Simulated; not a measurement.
Program: an electronic-structure code.

input.yaml

```yaml
crystal:
  periodic: [false, false, false]
  atoms:
    - { symbol: "N", position_ang: [-1.03065, 0.114284, -0.725252] }
    - { symbol: B, position_ang: [-0.012573, -0.671363, -0.133075] }
    - { symbol: "N", position_ang: [1.044564, -0.224425, 0.69594] }
    - { symbol: H, position_ang: [-1.753429, -0.299219, -1.305418] }
    - { symbol: H, position_ang: [-1.11341, 1.129099, -0.621682] }
    - { symbol: H, position_ang: [1.192556, 0.750113, 0.971171] }
    - { symbol: H, position_ang: [1.734242, -0.866589, 1.072616] }
magnetization:
  spin_polarized: true
  initial_magnetization: 1
basis:
  gaussian: { orbitals: "6-31G" }
hamiltonian:
  xc: pbe
  dispersion: d4
md:
  timestep: 3.0
  n_steps: 25
  ensemble: nve_milne
  temperature: 300.0
  initial_velocities: maxwell_boltzmann
  seed: 284083
  dt: 0.5
```

Run as:

```bash
$ dft run input.yaml --threads 1 --pin off --max-ram 2048MiB --backend cpu --events-out ev --progress --plain --runs-dir out
```

Question: Does this input run?

Answer: The program refused the input.

```
Error: YAML parse error: error: line 26 column 3: unknown field `dt`, expected one of timestep, n_steps, ensemble, temperature, temperature_schedule, friction, pressure, stress_2d, fix_cell, beads, quantum_up_to, nose_hoover, initial_velocities, initial_site_velocities, seed, constraints, density_extrapolation, masses
  --> <input>:26:3
   |
24 |   initial_velocities: maxwell_boltzmann
25 |   seed: 284083
26 |   dt: 0.5
   |   ^ unknown field `dt`, expected one of timestep, n_steps, ensemble, temperature, temperature_schedule, friction, pressure, stress_2d, fix_cell, beads, quantum_up_to, nose_hoover, initial_velocities, initial_site_velocities, seed, constraints, density_extrapolation, masses
```

Cost: the PBE-D4/6-31G dynamics run behind this (7 atoms in its input) lasted 0.02 s of wall time on one thread of Arm Neoverse V2. The host was shared with other jobs. The program was a development build.
